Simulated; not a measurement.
Reaction: H2O2 (hydrogen peroxide, SMILES OO) → H2O2+ (parent SMILES OO, doublet) + e-
Each species at its own B3LYP-D3(BJ)/def2-TZVP minimum.

Property: adiabatic ionisation energy (0 K, harmonic B3LYP-D3(BJ) zero-point energies), in eV. Open shells are spin-unrestricted; no spin-orbit coupling. CBS(X,Y): correlation extrapolated as X^-3, Hartree-Fock from the larger set (Q,5: extrapolated as (X+1)exp(-9√X)). A bracket is a step between two methods taken in the basis named. Functionals run without relativity, which enters their misses. '+ core + X2C': CCSD(T) terms for core correlation (cc-pwCVTZ) and scalar relativity (cc-pVTZ-DK).

Measured: 10.58 eV (CCCBDB table in ASE). Later photoionisation work puts it slightly higher, so errors below about 0.1 eV against this value come partly from the reference.

### Question
What does PBE/def2-TZVPD give here, and how do the other levels compare?

### Answer
PBE gives 10.27 eV, 0.31 eV below it. Errors of the others: PBE0/def2-TZVPD -0.24; wB97M-V/def2-TZVPD -0.12; CCSD(T)/CBS(cc-pVQZ,cc-pV5Z) + core + X2C 0.09; CCSD(T)/CBS(cc-pVQZ,cc-pV5Z) + [CCSDT(Q) - CCSD(T)]/cc-pVTZ + core + X2C 0.08 eV. Nearer than PBE: PBE0/def2-TZVPD, wB97M-V/def2-TZVPD, CCSD(T)/CBS(cc-pVQZ,cc-pV5Z) + core + X2C, CCSD(T)/CBS(cc-pVQZ,cc-pV5Z) + [CCSDT(Q) - CCSD(T)]/cc-pVTZ + core + X2C.
